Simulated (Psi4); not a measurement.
# C4H8O (butyraldehyde): PBE0/6-31G(d) (spherical functions)

What is the energy change on altering one bond length of C4H8O (butyraldehyde) at PBE0/6-31G* (spherical functions)? 

Program for the calculation: Psi4 1.11.

### 1 Starting point

C4H8O has 13 atoms, charge 0, and is taken as a singlet. As SMILES, `CCCC=O`. The coordinates come from a PBE0-D4/def2-TZVP relaxation.

Bond lengths: C1–C2 1.520 Å, C2–C3 1.518 Å, C3–C4 1.499 Å, C4–O5 1.201 Å, C1–H6 1.092 Å, C1–H7 1.094 Å, C1–H8 1.091 Å, C2–H9 1.094 Å, C2–H10 1.094 Å, C3–H11 1.099 Å, C3–H12 1.099 Å, C4–H13 1.113 Å. Some angles: C1–C2–C3 113.0°, C2–C3–C4 115.1°, C3–C4–O5 125.2°, C1–C2–H9 109.7°, C1–C2–H10 109.6°, C3–C2–H9 108.7°, C3–C2–H10 108.7°, C2–C1–H6 111.1°, C2–C1–H7 111.1°, C2–C1–H8 111.1°.

### 2 Energy and gradient at PBE0/6-31G(d) (spherical functions)

Input file c4h8o.in:

```
memory 1600 MB

molecule {
  C     -1.358800     0.247600     0.768800
  C      0.157400     0.343500     0.817500
  C      0.841700    -0.545800    -0.204400
  C      0.730100    -0.083300    -1.626300
  O      0.239700     0.954200    -1.979300
  H     -1.817000     0.888100     1.525300
  H     -1.694400    -0.776900     0.955600
  H     -1.740200     0.557700    -0.205500
  H      0.513100     0.070500     1.815300
  H      0.465500     1.378500     0.645000
  H      0.464500    -1.576800    -0.164500
  H      1.919000    -0.637400    -0.005700
  H      1.164600    -0.781200    -2.376600
  units angstrom
  symmetry c1
  no_reorient
  no_com
}

set puream true
set e_convergence 1e-09
set d_convergence 1e-08
set scf_type pk
set dft_radial_points 99
set dft_spherical_points 590

e_tot, wfn = gradient('pbe0/6-31G*', return_wfn=True)
oeprop(wfn, 'LOWDIN_CHARGES', 'DIPOLE', 'MAYER_INDICES', title='PBE0')
```

Run with:

```console
$ psi4 -i c4h8o.in -o c4h8o.out -n 1
```

c4h8o.out, shortened:

```text
[...]
  Running in c1 symmetry.
[...]
  Nuclear repulsion =  176.442068377015090
[...]
  Multiplicity = 1
[...]
  Nalpha       = 20
  Nbeta        = 20
[...]
    Number of basis functions: 86
[...]
   @RKS iter   1:  -231.86748792789339   -3.66997e-01   9.10345e-03 DIIS/ADIIS
[...]
   @RKS iter  12:  -232.17701181901759   -1.56319e-12   7.58886e-09 DIIS
[...]
    Orbital Energies [Eh]
    ---------------------
    Doubly Occupied:
       1A    -19.220027     2A    -10.316066     3A    -10.236781
       4A    -10.225338     5A    -10.208831     6A     -1.078981
       7A     -0.824435     8A     -0.737511     9A     -0.638181
      10A     -0.565634    11A     -0.508457    12A     -0.478476
      13A     -0.454443    14A     -0.427600    15A     -0.416097
      16A     -0.387615    17A     -0.356248    18A     -0.351374
      19A     -0.346662    20A     -0.262240
[...]
  @RKS Final Energy:  -232.17701181901759
   => Energetics <=
    Nuclear Repulsion Energy =            176.4420683770150902
    One-Electron Energy =                -663.2486164253452898
    Two-Electron Energy =                 279.7055081675648012
    DFT Exchange-Correlation Energy =     -25.0759719382521702
    Empirical Dispersion Energy =           0.0000000000000000
    VV10 Nonlocal Energy =                  0.0000000000000000
    Total Energy =                       -232.1770118190175936
[...]
  -Total Gradient:
     Atom            X                  Y                   Z
    ------   -----------------  -----------------  -----------------
       1        0.000583814129     0.000102337098    -0.000106179338
       2       -0.000090810862    -0.000678281397    -0.000203658730
       3       -0.001496603999     0.002178773788    -0.000098054812
       4       -0.003900466202     0.008614861944    -0.000910420627
       5        0.005731863579    -0.011798115303     0.003773651151
       6        0.000951443479    -0.001280893557    -0.001499362858
       7        0.000747677935     0.001867953023    -0.000333571382
       8        0.000482860492    -0.000655795391     0.001898078673
       9       -0.000550414207     0.000431194998    -0.001847794268
      10       -0.000572249215    -0.001795561138     0.000383843918
      11        0.000630841120     0.001776982112    -0.000657074287
      12       -0.001796118159     0.000187603991    -0.000954633923
[...]
 Multipole Moments:
 ------------------------------------------------------------------------------------
     Multipole            Electronic (a.u.)      Nuclear  (a.u.)        Total (a.u.)
 ------------------------------------------------------------------------------------
 L = 1.  Multiply by 2.5417464519 to convert [e a0] to [Debye]
 Dipole X            :         -6.0901907            6.4536037            0.3634130
 Dipole Y            :        -13.0941810           12.3363211           -0.7578598
 Dipole Z            :         29.0468027          -28.5573522            0.4894505
 Magnitude           :                                                    0.9726162
[...]
```

Run time: 32 s. Hardware: 1 thread of AMD EPYC 9R14 (Zen 4), shared host; peak memory 0.88 GiB.

### 3 The distorted shape: a single-point energy at PBE0/6-31G(d) (spherical functions)

Input file run_ase.py:

```python
import numpy as np
from ase.calculators.psi4 import Psi4
from ase import Atoms

a = Atoms(['C', 'C', 'C', 'C', 'O', 'H', 'H', 'H', 'H', 'H', 'H', 'H', 'H'], positions=[
    [-1.057042, 1.072393, 0.736880],
    [0.459158, 1.168293, 0.785580],
    [1.143458, 0.278993, -0.236320],
    [1.031858, 0.741493, -1.658220],
    [0.541458, 1.778993, -2.011220],
    [-1.515242, 1.712893, 1.493380],
    [-1.392642, 0.047893, 0.923680],
    [-1.438442, 1.382493, -0.237420],
    [0.814858, 0.895293, 1.783380],
    [0.767258, 2.203293, 0.613080],
    [0.464500, -1.576800, -0.164500],
    [2.220758, 0.187393, -0.037620],
    [1.466358, 0.043593, -2.408520],
])
calc = Psi4(atoms=a, method='pbe0', basis='6-31G*', memory='1600MB', num_threads=1, charge=0, multiplicity=1, label='calc')
calc.psi4.set_options({'puream': True, 'e_convergence': 1e-09, 'd_convergence': 1e-08, 'scf_type': 'pk', 'dft_radial_points': 99, 'dft_spherical_points': 590})
a.calc = calc

print(f'energy: {a.get_potential_energy():.6f} eV')
```

Run with:

```console
$ python run_ase.py
```

calc.dat, shortened:

```text
[...]
  Running in c1 symmetry.
[...]
  Nuclear repulsion =  173.753094407340427
[...]
  Multiplicity = 1
[...]
  Nalpha       = 20
  Nbeta        = 20
[...]
    Number of basis functions: 86
[...]
   @RKS iter   1:  -231.62701338002927   -3.73946e-01   9.81124e-03 ADIIS/DIIS
[...]
   @RKS iter  14:  -232.05480266918141   -1.16529e-12   3.52034e-09 DIIS
[...]
    Orbital Energies [Eh]
    ---------------------
    Doubly Occupied:
       1A    -19.229285     2A    -10.324042     3A    -10.294288
       4A    -10.238208     5A    -10.212328     6A     -1.087611
       7A     -0.825878     8A     -0.736192     9A     -0.644831
      10A     -0.561029    11A     -0.509083    12A     -0.473814
      13A     -0.457875    14A     -0.434407    15A     -0.408380
      16A     -0.380980    17A     -0.364665    18A     -0.354650
      19A     -0.297435    20A     -0.270125
[...]
  @RKS Final Energy:  -232.05480266918141
   => Energetics <=
    Nuclear Repulsion Energy =            173.7530944073404271
    One-Electron Energy =                -657.5916722850587348
    Two-Electron Energy =                 276.7245700393165180
    DFT Exchange-Correlation Energy =     -24.9407948307795841
    Empirical Dispersion Energy =           0.0000000000000000
    VV10 Nonlocal Energy =                  0.0000000000000000
    Total Energy =                       -232.0548026691813845
[...]
 Multipole Moments:
 ------------------------------------------------------------------------------------
     Multipole            Electronic (a.u.)      Nuclear  (a.u.)        Total (a.u.)
 ------------------------------------------------------------------------------------
 L = 1.  Multiply by 2.5417464519 to convert [e a0] to [Debye]
 Dipole X            :          2.1365026           -1.7157576            0.4207450
 Dipole Y            :          2.5911516           -2.9546211           -0.3634695
 Dipole Z            :         -4.9318165            5.4419375            0.5101209
 Magnitude           :                                                    0.7545593
[...]
```

On the terminal:

```text
energy: -6314.532814 eV
```

Wall time 30 s (1 thread of AMD EPYC 9R14 (Zen 4), shared host); peak memory 0.88 GiB.

### 4 Summary of results

Level: PBE0/6-31G* (spherical functions).

| quantity | value |
| --- | --- |
| first shape: total energy | -232.17701 Eh |
| first shape: dipole moment | 2.47 D |
| first shape: HOMO energy | -7.14 eV |
| first shape: LUMO energy | -0.20 eV |
| first shape: HOMO–LUMO gap | 6.94 eV |
| first shape: largest force on an atom | 0.702 eV/Å |
| distorted shape: total energy | -232.05480 Eh |
| distorted shape: dipole moment | 1.92 D |
| distorted shape: HOMO energy | -7.35 eV |
| distorted shape: LUMO energy | -2.23 eV |
| distorted shape: HOMO–LUMO gap | 5.12 eV |
| energy change with the C3–H11 bond stretched from 1.099 to 1.977 Å | 3.325 eV |

In words: One bond (distorted shape) is far stretched, which a spin-restricted single reference describes badly; a broken-symmetry solution may lie lower. With the C3–H11 bond stretched from 1.099 to 1.977 Å the energy rises by 3.33 eV (321 kJ/mol). The first shape isn't relaxed at this level, so the change isn't measured from a minimum. A restricted reference can't describe the breaking bond well at this length. The largest force (first shape) is 0.70 eV/Å: the shape isn't a stationary point for this species at this level.
